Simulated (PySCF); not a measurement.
Atoms are numbered as in `[Cl:1][c:2]1[cH:3][cH:4][cH:5][s:6]1`. Each H is labelled by its parent atom.

Geometry: PBE0-D3(BJ)/def2-SVP; GIAO shifts from PySCF 2.14.0 with density-fitted response routines, gas phase, non-relativistic, averaged over equivalent atoms.

At B3LYP/pcSseg-2 (272 basis functions, 30 s wall time on 1 thread of an Arm Neoverse V1, shared host):
```json
{"atoms": "Cl1", "δ (ppm)": "202.7"}
{"atoms": "C2", "δ (ppm)": "152.7"}
{"atoms": "C5", "δ (ppm)": "135.3"}
{"atoms": "C3", "δ (ppm)": "135.1"}
{"atoms": "C4", "δ (ppm)": "134.7"}
{"atoms": "S6", "δ (ppm)": "281.6"}
{"atoms": "H(C5)", "δ (ppm)": "7.04"}
{"atoms": "H(C3)", "δ (ppm)": "7.01"}
{"atoms": "H(C4)", "δ (ppm)": "6.98"}
```

Chemical shifts δ = σref − σ; ³⁵Cl (σ = 927.31 ppm) vs HCl; ¹³C (σ = 179.19 ppm), ¹H (σ = 31.39 ppm) against TMS; ³³S (σ = 492.20 ppm) vs CS2, all at this level.

Q: Estimate the result of repeating the calculation with LC-wPBE/pcSseg-2.

A: 
| atoms | δ at LC-wPBE/pcSseg-2 | change |
| --- | --- | --- |
| Cl1 | 182.0 | -20.7 |
| C2 | 156.9 | +4.2 |
| C5 | 143.2 | +7.9 |
| C3 | 141.3 | +6.2 |
| C4 | 140.7 | +6.0 |
| S6 | 261.1 | -20.5 |
| H(C5) | 7.32 | +0.28 |
| H(C3) | 7.16 | +0.15 |
| H(C4) | 7.09 | +0.11 |

References, each an isolated molecule treated in the same way: ³⁵Cl (σref 944.79) vs HCl; TMS for ¹³C (σref 188.30), ¹H (σref 31.32); ³³S (σref 500.63) vs CS2.

The largest change is at Cl1 (chlorine bonded to C). Cost: 272 basis functions, 39 s wall time on 1 thread of an x86-64 server CPU, shared host. The order of the carbon signals is the same at both levels.

Carbons that carry Cl, above all several Cl atoms, come out too deshielded, partly because spin–orbit coupling is missing.
